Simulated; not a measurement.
Input file for the program: R-B2PLYP/def2-TZVPPD on CH2O2 (SMILES O=CO). Files ending in .json are basis or fitting sets from the Basis Set Exchange.

Input:
```yaml
crystal:
  periodic: [false, false, false]
  atoms:
    - {symbol: O, position_ang: [1.19810856, -0.13326632, 3.36729551]}
    - {symbol: C, position_ang: [0.18162221, 0.24825927, 3.89875072]}
    - {symbol: O, position_ang: [-1.00296879, 0.35439816, 3.32395598]}
    - {symbol: H, position_ang: [0.13697475, 0.55812391, 4.95368712]}
    - {symbol: H, position_ang: [-0.92831945, 0.04879361, 2.35152078]}
basis:
  gaussian:
    orbitals: def2-TZVPPD.json
hamiltonian:
  xc: {name: B2PLYP}
magnetization: {spin_polarized: false}
correlation: {electrons: outside_noble_gas}
scf: {lower_state_search: off}
```

It printed:

```
WARN dft: RAYON_NUM_THREADS=1 ignored (pool sized by the plan → 1); use --threads N
Functional definition: B2PLYP
these checks for a lower state are left out or cut short: stability, starts, cluster_reference, orbital_swaps, neighbouring_geometries, increment
integrals: 0.15 GiB planned
912 factors; integrals over basis functions are off by at most 7.8e-4 eV
mean field: 0.53 GiB planned
mean field evaluation 1: about -5153.1443 eV, gradient 4.8e1 eV
mean field evaluation 2: about -5153.1441 eV, gradient 4.8e1 eV
mean field evaluation 4: about -5156.7852 eV, gradient 7.7e0 eV
mean field evaluation 8: about -5156.8904 eV, gradient 1.5e-1 eV
mean field evaluation 16: about -5156.8905 eV, gradient 6.9e-6 eV
mean field -5156.89050730 eV, -189.5122306775 hartree, gradient 6.9e-6 eV, S^2 0.000000; 0 other end points of the search recorded, 0 dependent functions left out
3 core orbitals not correlated
reference -5156.89065208 eV, -189.5122359979 hartree; 9, 9 occupied and 139, 139 virtual orbitals, 912 factors
second order -20.94490950 eV of doubles, -0.00000000 eV of singles
Total energy: -5162.54577764 eV, -189.7200580292 hartree
Checks for a lower state left out: stability, starts, cluster_reference, orbital_swaps, neighbouring_geometries, increment
```

Self-consistency was reached.

Cost: very roughly 2.4 core-seconds.
